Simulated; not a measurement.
Input for the program: R-B3LYP-D3(BJ)/def2-TZVP on C2H6 (SMILES CC).

Input:
```yaml
crystal:
  periodic: [false, false, false]
  atoms:
    - {symbol: C, position_ang: [-0.75622662, 0.08109855, -0.01297180]}
    - {symbol: C, position_ang: [0.75623217, -0.08107608, 0.01304730]}
    - {symbol: H, position_ang: [-1.20187722, -0.60295691, -0.73166063]}
    - {symbol: H, position_ang: [-1.02785261, 1.09630850, -0.29357040]}
    - {symbol: H, position_ang: [-1.18053493, -0.12801795, 0.96652773]}
    - {symbol: H, position_ang: [1.02787065, -1.09600750, 0.29478937]}
    - {symbol: H, position_ang: [1.20212162, 0.60392345, 0.73069795]}
    - {symbol: H, position_ang: [1.18026694, 0.12672791, -0.96685952]}
basis:
  gaussian:
    orbitals: def2-TZVP
hamiltonian:
  xc: b3lyp
  dispersion: d3bj
relax: {f_tol: 0.003, max_steps: 120}
```

What total energy does the run end on?

-79.8694 hartree.

How many basis functions does it have, and what does it roughly cost on one machine?

98 functions; around 10 core-seconds (rough).
